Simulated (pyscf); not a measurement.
## Routes from `[OH][Ga]` [singlet] + `[CH2]=[CH2]`

Candidate steps break at most two bonds and form at most two. Each was searched with GFN2-xTB (tblite) first. PySCF, gas phase, ωB97X-D3(BJ)/def2-SVP geometries. MP2 and CC: frozen core, UHF for open shells. ΔMP2 is the change of the MP2 total energy from the triple- to the quadruple-zeta basis. Energies: CCSD(T)/def2-TZVPP + ΔMP2(QZVPP), kcal/mol, from the separated reactants, singlet surface; ΔG‡ with ideal gas, 1 atm, RRHO with modes under 100 cm⁻¹ raised to 100, one conformer, R ln 2 for chiral ones without a mode under 150 cm⁻¹.

```
products                                                   type   ΔE‡    ΔE  ΔG‡ 298 K  ΔG‡ 900 K  ν‡ (cm⁻¹)
-------------  ------------------------------------------------  ----  ----  ---------  ---------  ---------
H₃C–CH₂–Ga=O   addition across a multiple bond or ene-type step  67.3  +9.9       76.9       99.6      2281i
H₂C=CH–GaH–OH                                         insertion  78.4  -1.9       85.5      104.5      1212i
```

Row 2: On the product side the descent ends in a point that may be a rotor saddle (no frequency run), 1.0 kcal/mol over the lowest minimum found and 83.9 kcal/mol under the saddle at ωB97X-D3(BJ)/def2-TZVP. 

Plain bond fissions and candidates not yet searched are not listed, and one of them may be faster. Each barrier is that of the saddle found; lower ones may exist. The CCSD(T) − MP2 part came from the unnamed code, without density fitting, on the same reference. The frozen core leaves the outer d or s,p core shells of the metals and heavy elements correlated in the MP2 and CC values, and def2-TZVPP describes them poorly, which can shift differences by a few kcal/mol. Elements up to Kr have no core potential and no relativistic terms here.
